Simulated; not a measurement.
# NH₃ (triplet): inputs that go wrong at distance H1–H2 along a hydrogen transfer = 0.745 Å

2 inputs are run for NH₃ (triplet) as typed; the log has to tell whether the result can be used and what must change.

Method: the settings change from run to run; program: unnamed code, Gaussian basis.

## Step 1: The geometry

The geometry derives from fragments relaxed apart (PBE0/def2-TZVP) and kept rigid, so it is no stationary point. A hydrogen atom is moved between rigid fragments.

4 atoms, charge 0, spin multiplicity 3.

Atoms are counted from 1 here; the program's logs count them from 0.

Bond lengths: H1–H2 0.745 Å, N3–H4 1.040 Å.

## Step 2: Input 1

in.yaml reads:

```yaml
crystal:
  periodic: [false, false, false]
  atoms:
    - {symbol: H, position_ang: [-2.083362, 0.059434, 0.000000]}
    - {symbol: H, position_ang: [-1.338362, 0.059434, 0.000000]}
    - {symbol: N, position_ang: [0.211638, 0.059434, 0.000000]}
    - {symbol: H, position_ang: [0.480720, -0.944792, 0.000000]}
basis:
  gaussian: {orbitals: 6-31G, point_charges: [{charge: -0.50, position_ang: [5.174, 0.515, 0.986]}]}
magnetization: {spin_polarized: false, initial_magnetization: 2}
correlation: {method: CCSDT(Q), electrons: outside_noble_gas}
```

On the command line:

```sh
$ dft run in.yaml --threads 1 --pin off --events-out ev --progress --plain --max-ram 2393MiB
```

What it wrote:

```text
Error: YAML parse error: error: line 11 column 23: unknown variant `CCSDT(Q)`, expected one of mp2, rpa, ccsd, ccsd_t, bccd, bccd_t, ccsdt, ccsdt_q, ccsdt_q_b, ccsdtq, fci, sc_nevpt2, fic_nevpt4_sd, fic_mrcisd_q, fic_mrcisd_q_relaxed
  --> <input>:11:23
   |
 9 |   gaussian: {orbitals: 6-31G, point_charges: [{charge: -0.50, position_ang: [5.174, 0.5…
10 | magnetization: {spin_polarized: false, initial_magnetization: 2}
11 | correlation: {method: CCSDT(Q), electrons: outside_noble_gas}
   |                       ^ unknown variant `CCSDT(Q)`, expected one of mp2, rpa, ccsd, ccsd_t, bccd, bccd_t, ccsdt, ccsdt_q, ccsdt_q_b, ccsdtq, fci, sc_nevpt2, fic_nevpt4_sd, fic_mrcisd_q, fic_mrcisd_q_relaxed
```

Wall time 0.03 s (1 thread of Arm Neoverse V1, shared host).

Diagnosis: The run was refused. The method's name isn't one that the program knows. To mend it, name one from the list in the message.

## Step 3: Input 2

in.yaml reads:

```yaml
crystal:
  periodic: [false, false, false]
  atoms:
    - {symbol: H, position_ang: [-2.083362, 0.059434, 0.000000]}
    - {symbol: H, position_ang: [-1.338362, 0.059434, 0.000000]}
    - {symbol: N, position_ang: [0.211638, 0.059434, 0.000000]}
    - {symbol: H, position_ang: [0.480720, -0.944792, 0.000000]}
basis:
  gaussian: {orbitals: STO-3G}
magnetization: {spin_polarized: false, initial_magnetization: 2}
correlation: {method: bccd_t, electrons: outside_noble_gas}
multiplicity: 3
```

The command is unchanged.

What it wrote:

```text
Error: YAML parse error: error: line 12 column 1: unknown field `multiplicity`, expected one of crystal, accuracy, basis, kpoints, hamiltonian, magnetization, projection, total_charge, correlation, batch, efield, external_charges, scf, relax, neb, saddle, md, ramp, phonons, dielectric, real_time, elastic, magnetic_configurations, gw, evaluate, workflow, output, checkpoint, execution
  --> <input>:12:1
   |
10 | magnetization: {spin_polarized: false, initial_magnetization: 2}
11 | correlation: {method: bccd_t, electrons: outside_noble_gas}
12 | multiplicity: 3
   | ^ unknown field `multiplicity`, expected one of crystal, accuracy, basis, kpoints, hamiltonian, magnetization, projection, total_charge, correlation, batch, efield, external_charges, scf, relax, neb, saddle, md, ramp, phonons, dielectric, real_time, elastic, magnetic_configurations, gw, evaluate, workflow, output, checkpoint, execution
```

It took 0.03 s on 1 thread of Arm Neoverse V1, shared host.

Diagnosis: The run was refused. The input holds a key that the program doesn't read here. Fix: remove it or spell it as the reference does.

## Step 4: Summary

```
input                   level    ended                                                     cause    time
    1        'CCSDT(Q)'/6-31G  refused        the method's name isn't one that the program knows  0.03 s
    2  BCCD(T) on ROHF/STO-3G  refused  the input holds a key that the program doesn't read here  0.03 s
```

2 refused.
